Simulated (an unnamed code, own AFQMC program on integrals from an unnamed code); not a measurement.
## Breaking Ta2–F3 in TaCH₃SF₂, singlet

```xyz
8

C    -0.9198   -0.0875    0.5969
Ta    0.8409   -0.0405   -0.5918
F     1.9882   -1.3398    0.1187
F     0.2779   -0.2172   -2.3697
S     1.6239    1.9354   -0.2384
H    -1.3996   -1.0775    0.4830
H    -0.6869    0.0766    1.6621
H    -1.6326    0.6933    0.2835
```

Products: TaCH₃SF (doublet, the lower of two spins tried; CH3–Ta(–F)–S) and F (doublet), each relaxed with PBE0/def2-SVP like the molecule; electronic energies without zero-point terms. Determinants: RHF, UHF and UHF in that order.

Basis def2-SVP with its core potentials. Only valence electrons are correlated. Integrals, coupled cluster, full CI and functionals: unnamed code; the random walks run on the same integrals in our own AFQMC program. The CISD trial takes its coefficients from CCSD amplitudes. Released means that phaseless walkers are propagated on without the constraint, phases kept. Error bars are statistical, one sigma. No spin–orbit coupling. The metal's outer-core s and p shells are frozen, which shifts wave-function levels against functionals. The errors of all members are added in quadrature.

No full CI on the walks' own integrals is used here. The released AFQMC energy serves as the reference, which it does only where one determinant dominates, the energy is flat over the last release times and near the phaseless one (40 meV or 2 meV an electron, half that with transition metals). On small molecules, where full CI could be run and the noise was under 10 meV, such values lay within 10 meV of it in 19 cases of 20, a flattering rate, since the rule was set on those same cases; what remains of the bias isn't in the error bar. Each member takes its own surest rung, up to full CI.

The best estimate is CCSD(T) at the basis-set limit (CBS: def2-TZVPP and def2-QZVPP, with their diffuse functions for anions and beside diffuse sets, CCSD(T) itself extrapolated) plus the step from CCSD(T) to AFQMC with the constraint released in def2-SVP. Rows without CBS are in def2-SVP, the functionals in def2-TZVP; B2PLYP and the wave-function rows carry a basis error of their own. Core correlation and relativity beyond core potentials are missing, and ± holds the sampling alone.

Cautions: no spin-orbit coupling; outer-core shells of the metal frozen; TaCH₃SF₂ (singlet): the released value is read at 1.20 1/Eh with a noise of 19 meV, more than in the cases checked (meV from the phaseless value at times in 1/Eh: -2 ± 14 at 0.24, 6 ± 14 at 0.48, 10 ± 16 at 0.80, 20 ± 19 at 1.20), released reference can be 30 meV off for metals; TaCH₃SF (doublet): the released value is read at 1.20 1/Eh with a noise of 20 meV, more than in the cases checked (meV from the phaseless value at times in 1/Eh: 4 ± 13 at 0.24, 8 ± 12 at 0.48, 5 ± 23 at 0.80, -24 ± 20 at 1.20), released reference can be 30 meV off for metals.

Best estimate: 648.6 ± 2.7 kJ/mol.

```
         level  bond energy (kJ/mol)  error against the best estimate (kJ/mol)
            HF                 452.3                              -196.2 ± 2.7
           MP2                 665.7                                17.1 ± 2.7
          CCSD                 610.1                               -38.5 ± 2.7
       CCSD(T)                 621.9                               -26.7 ± 2.7
 ph-AFQMC/CISD           623.5 ± 1.7                               -25.0 ± 3.2
released AFQMC           618.7 ± 2.7                                     -29.9
        HF/CBS                 460.1                              -188.4 ± 2.7
       MP2/CBS                 696.0                                47.5 ± 2.7
   CCSD(T)/CBS                 651.4                                 2.8 ± 2.7
           PBE                 666.2                                17.7 ± 2.7
        r2SCAN                 649.7                                 1.1 ± 2.7
          PBE0                 631.6                               -16.9 ± 2.7
         B3LYP                 636.8                               -11.8 ± 2.7
       wB97M-V                 645.8                                -2.8 ± 2.7
        B2PLYP                 645.2                                -3.3 ± 2.7
```

Correlation beyond CCSD(T) changes it by less than twice the noise. Going to the basis-set limit adds 29.5 kJ/mol at CCSD(T). The perturbative (T) step is worth +11.8 kJ/mol.

Best estimates are given only where the step beyond CCSD(T) is under 0.3 eV and no member's determinant is very poor (T1 over 0.05, or 0.07 for open shells, ⟨S²⟩ too high by 0.3, two states mixed), so the hardest cases are missing from such tables.

The functionals ran in a triple-zeta set and keep a basis error of their own, a few kJ/mol for each bond in atomization energies and more for double hybrids, so close places among them and the extrapolated levels can swap.

Each member of a difference takes its own highest rung, so a best estimate needn't equal the limit plus the step of one row. Released energies are given only where the last usable release times agree within the noise; a slower fall can still hide under it. The exponents were fitted on light atoms, and def2 sets of heavy atoms don't grow evenly, so the limit is rough here.

Time and hardware: timed runs behind this (inputs of 7 to 8 atoms), wall time on AMD EPYC 7R13 (Zen 3). For example: PBE/def2-SVP in the unnamed code (2 runs), 3.3 to 4 s each on one thread; B3LYP/def2-SVP in the unnamed code (2 runs), 6 to 6.5 s each on one thread; B2PLYP/def2-SVP in the unnamed code (2 runs), 8 to 8.5 s each on one thread; CCSD(T)/def2-SVP in the unnamed code (2 runs), 4.6 to 12 s each on one NVIDIA H100 GPU, with one thread; wB97M-V/def2-SVP in the unnamed code (2 runs), 25 to 27 s each on one thread. The times give a sense of scale, and aren't a controlled comparison. The hosts and some GPUs were shared with other jobs. The unnamed code was a development build.
